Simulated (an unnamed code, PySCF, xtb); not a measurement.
Pair of molecules: NH3 (SMILES N) (first 4 atoms) with NH3 (SMILES N); geometry from B3LYP-D3(BJ)/def2-TZVP, rigid monomers moved along the line of their centres of mass till H2···N5 is 4.03 Å.
(charge 0, multiplicity 1):
```xyz
8

N     -0.203    -0.036     0.251
H      0.020     0.132     1.231
H      0.613    -0.455    -0.181
H     -0.340     0.866    -0.191
N     -0.055     0.106     5.256
H     -0.877    -0.484     5.199
H      0.645    -0.396     5.791
H     -0.308     0.933     5.784
```

Counterpoise-corrected where a basis set is named; no monomer relaxation. Rows marked so take none.

Cores are frozen in the correlated methods. CBS(a, b) extrapolates the correlation energy as X⁻³ and adds the Hartree–Fock energy of set b. Rows in 6-311+G**, 6-31G* carry no dispersion term and start afresh at each structure (6-31G* with six Cartesian d functions).

Codes used: the unnamed code with Gaussian orbitals; PySCF for 6-311+G** rows, 6-31G* rows; xtb for the GFN methods.

```json
[
 {"level": "GFN-FF", "interaction energy (kcal/mol)": "-0.48"},
 {"level": "GFN1-xTB", "interaction energy (kcal/mol)": "-0.23"},
 {"level": "GFN2-xTB", "interaction energy (kcal/mol)": "-0.58"},
 {"level": "HF/6-31G* (no counterpoise)", "interaction energy (kcal/mol)": "-0.84"},
 {"level": "B3LYP/6-311+G** (no counterpoise)", "interaction energy (kcal/mol)": "-0.72"},
 {"level": "M06-2X/6-31G* (no counterpoise)", "interaction energy (kcal/mol)": "[?]"},
 {"level": "wB97M-V/def2-TZVPPD", "interaction energy (kcal/mol)": "-0.72"},
 {"level": "CCSD(T)/aug-cc-pVDZ", "interaction energy (kcal/mol)": "-0.70"},
 {"level": "CCSD(T)/CBS(aug-cc-pVDZ, aug-cc-pVTZ)", "interaction energy (kcal/mol)": "-0.72"}
]
```

Task: What belongs in the gaps?

Result: 
- M06-2X/6-31G* (no counterpoise), interaction energy (kcal/mol): -0.90
